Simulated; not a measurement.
Input file for the program: R-RI-MP2/aug-cc-pVQZ on CHF3 (SMILES FC(F)F) with ghost functions. Files ending in .json are basis or fitting sets from the Basis Set Exchange.

Input:
```yaml
crystal:
  periodic: [false, false, false]
  atoms:
    - {symbol: F, position_ang: [0.61609434, 1.14121449, 3.66732710]}
    - {symbol: C, position_ang: [0.22459258, -0.08913176, 3.28979439]}
    - {symbol: F, position_ang: [-0.89864410, -0.39277015, 3.96172538]}
    - {symbol: F, position_ang: [1.17989996, -0.96065759, 3.66008874]}
    - {symbol: H, position_ang: [0.06437184, -0.12802752, 2.21327443]}
basis:
  gaussian:
    orbitals: aug-cc-pVQZ
    fitting: {mean_field: def2-universal-JKFIT, correlation: aug-cc-pVQZ-RIFIT.json}
    ghost_atoms:
      - {symbol: O, position_ang: [0.20833246, -0.05705035, 0.03326065]}
      - {symbol: H, position_ang: [0.33080413, 0.77345075, -0.43858485]}
      - {symbol: H, position_ang: [0.69397147, -0.71782353, -0.47160150]}
magnetization: {spin_polarized: false}
correlation: {method: mp2, electrons: outside_noble_gas}
scf: {lower_state_search: off}
```

Output:

```
WARN dft: RAYON_NUM_THREADS=2 ignored (pool sized by the plan → 2); use --threads N
Functional definition: HF
these checks for a lower state are left out or cut short: stability, starts, cluster_reference, orbital_swaps, neighbouring_geometries, increment
integrals: 0.95 GiB planned
437 factors; integrals over basis functions are off by at most 3.6e0 eV
mean field: 1.49 GiB planned
mean field evaluation 1: about -9165.7405 eV, gradient 4.0e1 eV
mean field evaluation 2: about -9167.6132 eV, gradient 2.5e1 eV
mean field evaluation 4: about -9168.4121 eV, gradient 7.1e-1 eV
mean field -9168.41380005 eV, -336.9329925778 hartree, gradient 1.4e-6 eV, S^2 0.000000; 0 other end points of the search recorded, 0 dependent functions left out
4 core orbitals not correlated
1080 factors; their error is unknown
reference -9168.41380005 eV, -336.9329925778 hartree; 13, 13 occupied and 521, 521 virtual orbitals, 1080 factors
second order -27.39030749 eV of doubles, -0.00000000 eV of singles
Total energy: -9195.80410754 eV, -337.9395678123 hartree
Checks for a lower state left out: stability, starts, cluster_reference, orbital_swaps, neighbouring_geometries, increment
```

The run converged.

Cost: around 12 core-seconds (rough).
